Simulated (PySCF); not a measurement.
**doublet [C2H2Cl2]+: levels of theory compared**

We compute a comparison of 5 runs (U-revPBE/6-311+G**, UBLYP/6-311+G**, UPBE/6-311+G**, USVWN5/6-311+G**, UTPSS/6-311+G**) of doublet [C2H2Cl2]+. The job is set up through a Python script.

Program for the calculation: PySCF 2.14.0.

2 further runs of the same task are left out: 2 set aside as unsound or not needed.

### Step 1. The structure to begin with

[C2H2Cl2]+ has 6 atoms, charge +1, and is taken as a doublet. As SMILES of the parent species, `Cl/C=C\Cl`. The shape is that of a PBE0-D4/def2-TZVP optimisation. That shape belongs to the parent species and isn't relaxed for this state.

Bond lengths: Cl1–C2 1.705 Å, C2–C3 1.324 Å, C3–Cl4 1.705 Å, C2–H5 1.082 Å, C3–H6 1.082 Å. Angles: Cl1–C2–C3 124.9°, C2–C3–Cl4 124.9°, Cl1–C2–H5 114.8°, C3–C2–H5 120.4°, C2–C3–H6 120.4°, Cl4–C3–H6 114.8°.

### Step 2. The energy at U-revPBE/6-311+G(d,p) (run 1)

File run.py:

```python
from pyscf import gto, dft

mol = gto.M(
    atom='''
Cl       0.715370      -1.874620      -0.448160
C        0.641760      -0.223420      -0.028920
C       -0.475600       0.475660       0.100770
Cl      -2.046720      -0.146510      -0.127570
H        1.602850       0.246110       0.133560
H       -0.437660       1.522780       0.370320
''',
    spin=1,
    verbose=4,
    basis='6-311+g**',
    max_memory=1860,
    charge=1,
)

mf = dft.UKS(mol, xc='revpbe')
mf.grids.level = 5
mf.conv_tol = 1e-10
mf.kernel()
if not mf.converged:
    mf = mf.newton().run(mf.mo_coeff, mf.mo_occ)

e_tot = mf.e_tot
print('Final energy', e_tot)
```

On the command line:

```sh
OMP_NUM_THREADS=1 python run.py
```

The program printed:

```text
PySCF version 2.14.0

[... 57 lines left out ...]
WARN: HOMO -0.268289409026737 >= LUMO -0.268289409026736
[... 50 lines left out ...]
converged SCF energy = -997.296096959033  <S^2> = 0.7509742  2S+1 = 2.000974
Final energy -997.2960969590329
```

Run time: 44 s. Hardware: 1 thread of Arm Neoverse V1, shared host; peak memory 0.66 GiB.

### Step 3. The energy at UBLYP/6-311+G(d,p) (run 2)

File input.py:

```python
from pyscf import gto, dft

system = gto.Mole()
system.atom = '''
Cl     1.351853    -3.542518    -0.846900
C      1.212751    -0.422203    -0.054651
C     -0.898754     0.898867     0.190428
Cl    -3.867740    -0.276864    -0.241072
H      3.028948     0.465080     0.252392
H     -0.827058     2.877637     0.699803
'''
system.charge = 1
system.unit = 'bohr'
system.basis = '6-311+g**'
system.verbose = 3
system.spin = 1
system.max_memory = 1860
system.build()

ks = dft.UKS(system)
ks.xc = 'blyp'
ks.grids.level = 5
ks.conv_tol = 1e-10
ks.kernel()
if not ks.converged:
    ks = ks.newton().run(ks.mo_coeff, ks.mo_occ)

etot = ks.e_tot
print('Final energy', etot)
```

On the command line:

```sh
OMP_NUM_THREADS=1 python input.py
```

The program printed:

```text
WARN: HOMO -0.263029280762403 >= LUMO -0.26302928076241

converged SCF energy = -997.451166988761  <S^2> = 0.75092984  2S+1 = 2.0009296
Final energy -997.4511669887612
```

Run time: 44 s. Hardware: 1 thread of Arm Neoverse V1, shared host; peak memory 0.66 GiB.

Run 3 isn't shown in full; the table further down has it.

### Step 4. A single-point energy at USVWN5/6-311+G(d,p) (run 4)

File geometry.xyz:

```xyz
6

Cl     0.715370    -1.874620    -0.448160
C      0.641760    -0.223420    -0.028920
C     -0.475600     0.475660     0.100770
Cl    -2.046720    -0.146510    -0.127570
H      1.602850     0.246110     0.133560
H     -0.437660     1.522780     0.370320
```

File input.py:

```python
from pyscf import gto, dft

system = gto.Mole()
system.atom = 'geometry.xyz'
system.basis = '6-311+g**'
system.charge = 1
system.spin = 1
system.verbose = 3
system.max_memory = 1860
system.build()

ks = dft.UKS(system, xc='svwn')
ks.grids.level = 5
ks.conv_tol = 1e-10
ks.kernel()
if not ks.converged:
    ks = ks.newton().run(ks.mo_coeff, ks.mo_occ)

etot = ks.e_tot
print('Final energy', etot)
```

On the command line:

```sh
OMP_NUM_THREADS=1 python input.py
```

The program printed:

```text
converged SCF energy = -993.806070267646  <S^2> = 0.7505217  2S+1 = 2.0005216
Final energy -993.8060702676462
```

Run time: 25 s. Hardware: 1 thread of Arm Neoverse V1, shared host; peak memory 0.44 GiB.

### Step 5. The energy at UTPSS/6-311+G(d,p) (run 5)

geometry.xyz is that of step 4.

File run.py:

```python
from pyscf import gto, dft

molecule = gto.M(
    atom='geometry.xyz',
    max_memory=1860,
    spin=1,
    verbose=4,
    charge=1,
    basis='6-311+g**',
)

calc0 = dft.UKS(molecule, xc='tpss')
calc0.conv_tol = 1e-10
calc0.grids.level = 5
calc0.kernel()
if not calc0.converged:
    calc0 = calc0.newton().run(calc0.mo_coeff, calc0.mo_occ)

energy = calc0.e_tot
print(f'total energy: {energy:.8f} hartree')
```

On the command line:

```sh
OMP_NUM_THREADS=1 python run.py
```

The program printed:

```text
PySCF version 2.14.0

[... 56 lines left out ...]
WARN: HOMO -0.272836461614851 >= LUMO -0.272836461614843
[... 50 lines left out ...]
converged SCF energy = -997.538326642112  <S^2> = 0.7513636  2S+1 = 2.0013631
total energy: -997.53832664 hartree
```

It took 1.8 min on 1 thread of Arm Neoverse V1, shared host; peak memory 0.69 GiB.

### Step 6. The series

```csv
run,level,energy (Eh),HOMO energy (eV),LUMO energy (eV),⟨S²⟩,wall time
1,U-revPBE/6-311+G**,-997.296097,-13.30,-12.54,0.751,44 s
2,UBLYP/6-311+G**,-997.451167,-13.15,-12.45,0.751,44 s
3,UPBE/6-311+G**,-997.006601,-13.35,-12.61,0.751,43 s
4,USVWN5/6-311+G**,-993.806070,-13.43,-12.87,0.751,25 s
5,UTPSS/6-311+G**,-997.538327,-13.44,-12.53,0.751,1.8 min
```

### Step 7. What came out

| quantity | value |
| --- | --- |
| run 5: total energy | -997.53833 Eh |
| run 5: HOMO energy (highest over α and β) | -13.44 eV |
| run 5: LUMO energy (lowest over α and β) | -12.53 eV |
| run 5: ⟨S²⟩ | 0.751 |

What this shows: Totals of different functionals can't be ranked against each other. All runs together took 4.4 min, the longest 1.8 min.
